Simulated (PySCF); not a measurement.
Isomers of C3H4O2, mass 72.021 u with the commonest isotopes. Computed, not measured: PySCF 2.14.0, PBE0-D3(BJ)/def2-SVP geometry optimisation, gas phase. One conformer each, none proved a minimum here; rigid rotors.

Task: Order these by rotational constant A, smallest first.
A. `[O:1]=[CH:2][C@H:3]1[CH2:4][O:5]1` with O1–C2–C3–C4 137°
B. β–propiolactone, `O=C1CCO1`
C. `[CH2:1]=[CH:2][C:3](=[O:4])[OH:5]` with C1–C2–C3–O4 0°, C2–C3–O5–H 180° (acrylic acid)

Result: C (11194 MHz), B (12568 MHz), A (18626 MHz).

Task: Order these by rotational constant B, largest first.
A. β–propiolactone, `O=C1CCO1`
B. `[O:1]=[CH:2][C@H:3]1[CH2:4][O:5]1` with O1–C2–C3–C4 137° (glycidaldehyde)
C. `[CH2:1]=[CH:2][C:3](=[O:4])[OH:5]` with C1–C2–C3–O4 0°, C2–C3–O5–H 180° (acrylic acid)

Result: A (5299 MHz), C (4273 MHz), B (3279 MHz).

Task: Order these by out-of-plane moment Σ m c² = (Ia + Ib − Ic)/2, smallest first.
A. `[O:1]=[CH:2][C@H:3]1[CH2:4][O:5]1` with O1–C2–C3–C4 137°
B. `[CH2:1]=[CH:2][C:3](=[O:4])[OH:5]` with C1–C2–C3–O4 0°, C2–C3–O5–H 180° (acrylic acid)
C. β–propiolactone (`O=C1CCO1`)

Result: B (0.00 u·Å²), C (3.26 u·Å²), A (10.45 u·Å²).

| SMILES | point group | Ia (u·Å²) | Ib (u·Å²) | Ic (u·Å²) | κ | μa (D) | μb (D) | μc (D) |
| --- | --- | --- | --- | --- | --- | --- | --- | --- |
| O=C[C@H]1CO1 | C1 | 27.13 | 154.11 | 160.34 | -0.98 | 1.91 | 1.45 | 0.23 |
| C=CC(=O)O | Cs | 45.15 | 118.27 | 163.42 | -0.71 | 0.36 | 1.36 | 0.01 |
| O=C1CCO1 | Cs | 40.21 | 95.37 | 129.05 | -0.68 | 3.62 | 1.90 | 0.00 |

Cost: 3 timed runs behind this (PBE0-D3(BJ)/def2-SVP geometry optimisation; inputs of 9 atoms) took 13 to 30 s of wall time each, on one thread (processor not recorded).
